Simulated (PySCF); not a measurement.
NMR data simulated for an unnamed compound:

1H NMR (500 MHz, computed): δ 6.83 (m, 1H), 6.25 (m, 1H), 5.96 (m, 1H), 1.95 (d, 3H).

13C{1H} NMR (computed): δ 144.4 (CH), 134.7 (CH), 118.9 (CH), 18.3 (CH3).

PySCF calculation with σ from GIAO-PBE0/pcSseg-1 and structure optimised with GFN2-xTB; no solvent, a single conformation, rapidly exchanging positions averaged, non-relativistic Hamiltonian.

Scale: 1H (σref 31.72), 13C (σref 186.93) vs TMS (reference shieldings calculated alike).

**Question.** Which of these does the molecule contain: a heteroaromatic ring, a three-membered ring, a CF3 group, a non-aromatic C=C double bond?

**Answer.** 
- A heteroaromatic ring: no.
- A three-membered ring: no.
- A CF3 group: no.
- A non-aromatic C=C double bond: yes.

The data belong to `InChI=1S/C4H6F2/c1-2-3-4(5)6/h2-4H,1H3/b3-2-`; they needn't prove each group on their own.

Carbon signals by region: 3 in the sp2 and nitrile region (100–160 ppm), 1 below 50 ppm.

Splittings by 19F in the carbon and heteronuclear signals aren't shown, as no couplings were computed. Shifts are as computed. Against solution values, carbons near 30 ppm lie about +3 ppm off and those near 130 ppm about +5 ppm (rms about the fit 2.1 ppm; single classes can miss by 10 ppm). Of 1328 compounds with measured shifts, 309 miss one by over three times the rms of a fit or turn the order of signals round; such compounds aren't used in these exercises. Signals without a measured value on file couldn't be tested in this way; 1H shifts scatter by 0.2 ppm about their fit, and single ones miss by 0.5 ppm. Multiplicities follow the n + 1 count of equivalent neighbours, as no J values were calculated; m marks all less simple cases, F and P coupling included.

Cost: the PBE0/pcSseg-1 NMR shielding run behind this (12 atoms in its input) took 7.6 s (wall time) on one thread of Intel Xeon 6975P-C, with a peak memory of 0.63 GiB. The host was shared, so the time is rough.
